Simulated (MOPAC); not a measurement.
# BSiH5 (SMILES B[SiH3]): AM1

What is the adiabatic ionisation energy of BSiH5 at AM1? 

The results are computed with MOPAC 23.2.5.

5 further runs of the same task are left out: 5 set aside as unsound or not needed.

## 1. The system as given

BSiH5 has 7 atoms, charge 0, and is taken as a singlet. As SMILES, `B[SiH3]`. All atoms were displaced at random from a relaxed shape. The run starts from this shape.

Bond lengths: B1–Si2 2.028 Å, B1–H3 1.172 Å, B1–H4 1.192 Å, Si2–H5 1.484 Å, Si2–H6 1.478 Å, Si2–H7 1.500 Å. Angles: B1–Si2–H5 109.0°, B1–Si2–H6 107.8°, B1–Si2–H7 114.7°, Si2–B1–H3 118.6°, Si2–B1–H4 123.8°, H5–Si2–H6 107.9°, H5–Si2–H7 109.3°, H6–Si2–H7 107.8°, H3–B1–H4 117.6°.

## 2. A geometry optimisation at AM1

The input, job.mop:

```
AM1 GRADIENTS MULLIK DISP GNORM=0.02 CYCLES=300 AUX(PRECISION=6) T=10M THREADS=1
BH5Si
B[SiH3]
B     -0.043331    -1.188234     0.220589
Si     0.085676     0.800181    -0.156124
H     -1.105512    -1.678111     0.288029
H      0.902468    -1.902918     0.342098
H     -0.627224     1.100371    -1.422224
H     -0.608569     1.512961     0.936730
H      1.484500     1.334518    -0.236137
```

The run is started by

```
$ mopac job.mop
```

job.out (excerpt; [...] marks lines left out):

```text
MOPAC v23.2.5
AM1 CALCULATION RESULTS
[...]
 *  GNORM      - EXIT WHEN GRADIENT NORM DROPS BELOW 0.020
[...]
           Empirical Formula: H5 B Si  =     7 atoms
      MOLECULAR POINT GROUP   :   Cs
[...]
 CYCLE:     1 TIME:   0.008 TIME LEFT: 10.00M  GRAD.:    66.008 HEAT:  34.80323
[...]
 CYCLE:    24 TIME:   0.000 TIME LEFT: 10.00M  GRAD.:     0.015 HEAT:  29.19255
[...]
     SCF FIELD WAS ACHIEVED
[...]
                              SUM =         29.19255 KCAL/MOL = FINAL HEAT OF FORMATION
          TOTAL ENERGY            =       -220.31676 EV
          ELECTRONIC ENERGY       =       -574.84236 EV
          CORE-CORE REPULSION     =        354.52560 EV
          COSMO AREA              =         96.90 SQUARE ANGSTROMS
          COSMO VOLUME            =         83.49 CUBIC ANGSTROMS
          GRADIENT NORM           =          0.01450          =       0.00548 PER ATOM
          IONIZATION POTENTIAL    =         10.815543 EV
          HOMO LUMO ENERGIES (EV) =        -10.816  0.469
          NO. OF FILLED LEVELS    =          6
          MOLECULAR WEIGHT        =         43.9350         POINT GROUP:  Cs
[...]
                             CARTESIAN COORDINATES
   1    B       -0.039086030    -1.073219782     0.190647181
   2   Si        0.078153379     0.738425381    -0.139703737
   3    H       -1.095379066    -1.616118734     0.282306067
   4    H        0.913521015    -1.774275880     0.326440682
   5    H       -0.604624106     1.030394910    -1.404338168
   6    H       -0.600665105     1.455116147     0.944975887
   7    H        1.458618363     1.221032641    -0.229509346
           Empirical Formula: H5 B Si  =     7 atoms
      MOLECULAR POINT GROUP   :   Cs
[...]
              NET ATOMIC CHARGES AND DIPOLE CONTRIBUTIONS
  ATOM NO.   TYPE          CHARGE      No. of ELECS.   s-Pop       p-Pop
    1          B           0.088784        2.9112     1.31626     1.59495
    2         Si           0.500499        3.4995     0.88407     2.61543
    3          H          -0.091715        1.0917     1.09171
    4          H          -0.090308        1.0903     1.09031
    5          H          -0.129985        1.1300     1.12999
    6          H          -0.129574        1.1296     1.12957
    7          H          -0.147701        1.1477     1.14770
 DIPOLE           X         Y         Z       TOTAL
 POINT-CHG.    -0.026     0.384    -0.069     0.391
 HYBRID        -0.053    -0.126     0.024     0.139
 SUM           -0.079     0.258    -0.045     0.273
[...]
 * JOB ENDED NORMALLY *
[...]
```

Run time: 0.08 s. Hardware: 1 thread of Arm Neoverse N1, shared host.

Step by step:

```tsv
step	energy from the first frame kept (eV)	largest force (eV/Å)
0	0.0000	2.2413
1	-0.0827	2.0245
2	-0.1981	0.6536
3	-0.2187	0.4451
4	-0.2273	0.3859
5	-0.2336	0.2299
6	-0.2397	0.1741
7	-0.2425	0.0738
8	-0.2428	0.0265
9	-0.2429	0.0245
10	-0.2430	0.0347
11	-0.2431	0.0235
12	-0.2431	0.0129
13	-0.2432	0.0237
14	-0.2432	0.0344
15	-0.2433	0.0309
16	-0.2433	0.0054
17	-0.2433	0.0048
18	-0.2433	0.0027
19	-0.2433	0.0020
20	-0.2433	0.0018
21	-0.2433	0.0014
22	-0.2433	0.0006
23	-0.2433	0.0003
```

After the run. Bond lengths: B1–Si2 1.845 Å, B1–H3 1.191 Å, B1–H4 1.191 Å, Si2–H5 1.467 Å, Si2–H6 1.467 Å, Si2–H7 1.465 Å. Angles: B1–Si2–H5 108.7°, B1–Si2–H6 108.5°, B1–Si2–H7 113.2°, Si2–B1–H3 121.2°, Si2–B1–H4 123.2°, H5–Si2–H6 109.0°, H5–Si2–H7 108.7°, H6–Si2–H7 108.7°, H3–B1–H4 115.6°.

## 3. The doublet cation: a structure relaxation at AM1

The input, mol.mop:

```
AM1 DISP DOUBLET GNORM=0.05 CHARGE=1 CYCLES=300 THREADS=1 AUX(PRECISION=6)
optimise of BH5Si

B -0.039086 1 -1.073220 1 0.190647 1
Si 0.078153 1 0.738425 1 -0.139704 1
H -1.095379 1 -1.616119 1 0.282306 1
H 0.913521 1 -1.774276 1 0.326441 1
H -0.604624 1 1.030395 1 -1.404338 1
H -0.600665 1 1.455116 1 0.944976 1
H 1.458618 1 1.221033 1 -0.229509 1
```

The run is started by

```
$ mopac mol.mop
```

mol.out (excerpt; [...] marks lines left out):

```text
MOPAC v23.2.5
AM1 CALCULATION RESULTS
[...]
 *  GNORM      - EXIT WHEN GRADIENT NORM DROPS BELOW 0.050
[...]
           Empirical Formula: H5 B Si  =     7 atoms
      MOLECULAR POINT GROUP   :   Cs
[...]
 CYCLE:     1 TIME:   0.031 TIME LEFT:  2.00D  GRAD.:   100.892 HEAT:  274.8695
[...]
 CYCLE:   142 TIME:   0.000 TIME LEFT:  2.00D  GRAD.:     0.043 HEAT:  232.6569
[...]
     SCF FIELD WAS ACHIEVED
[...]
                              SUM =        232.65686 KCAL/MOL = FINAL HEAT OF FORMATION
          TOTAL ENERGY            =       -211.49371 EV
          ELECTRONIC ENERGY       =       -540.38940 EV
          CORE-CORE REPULSION     =        328.89569 EV
          COSMO AREA              =        109.46 SQUARE ANGSTROMS
          COSMO VOLUME            =         95.74 CUBIC ANGSTROMS
          GRADIENT NORM           =          0.04265          =       0.01612 PER ATOM
          IONIZATION POTENTIAL    =         14.764039 EV
          ALPHA SOMO LUMO (EV)    =        -14.764 -6.553
          BETA  SOMO LUMO (EV)    =        -17.608 -6.027
          NO. OF ALPHA ELECTRONS  =          6
          NO. OF BETA  ELECTRONS  =          5
          MOLECULAR WEIGHT        =         43.9350         POINT GROUP:  C1
[...]
              NET ATOMIC CHARGES AND DIPOLE CONTRIBUTIONS
  ATOM NO.   TYPE          CHARGE      No. of ELECS.   s-Pop       p-Pop
    1          B           0.543514        2.4565     1.32789     1.12859
    2         Si           0.958581        3.0414     1.03603     2.00539
    3          H           0.036343        0.9637     0.96366
    4          H           0.037072        0.9629     0.96293
    5          H          -0.146377        1.1464     1.14638
    6          H          -0.282804        1.2828     1.28280
    7          H          -0.146328        1.1463     1.14633
 DIPOLE           X         Y         Z       TOTAL
 POINT-CHG.     0.285    -2.937     0.691     3.031
 HYBRID        -0.640     0.260     0.353     0.776
 SUM           -0.355    -2.678     1.044     2.896
[...]
                    (S**2)  =    0.756229
[...]
 * JOB ENDED NORMALLY *
[...]
```

Run time: 0.42 s. Hardware: 1 thread of Arm Neoverse N1, shared host.

Step by step:

```tsv
step	energy from the first frame kept (eV)	largest force (eV/Å)
0	0.0000	2.8802
6	-0.7696	0.2501
12	-0.8005	0.1226
18	-0.8246	0.2989
24	-0.8380	0.0308
30	-0.8395	0.0292
36	-0.8396	0.0033
42	-0.8395	0.0288
48	-0.8397	0.0251
54	-0.8533	0.1431
60	-1.1456	1.2741
66	-1.5979	1.0017
72	-1.7695	0.5631
78	-1.8212	0.3548
84	-1.8269	0.0066
90	-1.8270	0.0140
96	-1.8268	0.1886
102	-1.8281	0.0095
108	-1.8286	0.0208
114	-1.8295	0.1020
120	-1.8300	0.0818
126	-1.8303	0.0361
132	-1.8305	0.0052
138	-1.8305	0.0026
141	-1.8305	0.0015
```

After the run. Bond lengths: B1–H3 1.185 Å, B1–H4 1.185 Å, Si2–H5 1.446 Å, B1–H6 1.309 Å, Si2–H6 1.609 Å, Si2–H7 1.446 Å. Angles: B1–H6–Si2 176.5°, H3–B1–H4 143.1°, H3–B1–H6 108.1°, H4–B1–H6 108.8°, H5–Si2–H6 102.7°, H5–Si2–H7 116.2°, H6–Si2–H7 102.7°.

## 4. Results

At AM1:

| quantity | value |
| --- | --- |
| run 1, AM1: total energy at the end | -8.09649 Eh |
| run 1, AM1: dipole moment | 0.27 D |
| run 1, AM1: HOMO energy | -10.82 eV |
| run 1, AM1: LUMO energy | 0.47 eV |
| run 1, AM1: HOMO–LUMO gap | 11.29 eV |
| run 1, AM1: heat of formation | 29.2 kcal/mol |
| doublet cation: total energy at the end | -7.77225 Eh |
| doublet cation: HOMO energy (over α and β) | -14.76 eV |
| doublet cation: LUMO energy (over α and β) | -6.55 eV |
| doublet cation: heat of formation | 232.7 kcal/mol |
| doublet cation: ⟨S²⟩ | 0.756 |
| adiabatic ionisation energy (to the doublet cation, no zero-point term) | 8.823 eV |

In words: The adiabatic ionisation energy (to the doublet cation, no zero-point term) is 8.82 eV (203 kcal/mol). The second species lost a bond as it relaxed, so this leads to another structure. The optimisation (run 1, AM1) took 23 steps and changed the energy by -0.243 eV. Mulliken charges (run 1, AM1) run from -0.19 on H7 to +0.73 on Si2. The optimisation (doublet cation) took 141 steps and changed the energy by -1.831 eV.
